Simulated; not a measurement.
The input (input.yaml):

```yaml
crystal:
  periodic: [false, false, false]
  atoms:
    - { symbol: Al, position_ang: [0.5241, 0.8969, -0.4898] }
    - { symbol: F, position_ang: [-0.8703, 1.0416, 1.0872] }
    - { symbol: H, position_ang: [1.9348, 1.307, -0.0415] }
    - { symbol: H, position_ang: [-0.0556, 1.4339, -1.8049] }
    - { symbol: H, position_ang: [-0.7349, -0.1239, 0.7941] }
    - { symbol: "N", position_ang: [-0.1932, -1.1357, 0.1079] }
    - { symbol: H, position_ang: [-0.8993, -1.6605, -0.3899] }
    - { symbol: H, position_ang: [0.2944, -1.7593, 0.737] }
basis:
  gaussian: { orbitals: "6-31G" }
hamiltonian:
  xc: pbe
  dispersion: d4
relax:
  f_tol: 0.15
  max_steps: 25
  restrain:
    - { distance: [0, 5], at: 1.92, k: 30.0 }
    - { distance: [4, 1], at: 0.88, k: 30.0 }
    - { distance: [0, 1], at: 3.08, k: 30.0 }
    - { distance: [4, 5], at: 2.32, k: 30.0 }
output:
  orbitals: {}
```

Launched with:

```bash
$ dft run input.yaml --threads 1 --pin off --max-ram 2048MiB --backend cpu --events-out ev --progress --plain --runs-dir out
```

Hardware: 1 thread of Intel(R) Xeon(R) Platinum 8375C CPU @ 2.90GHz (Ice Lake), on a shared host.

Roughly how long does this run take, and how much memory?

12 s, with a peak of 0.14 GiB, for 8 ionic steps.
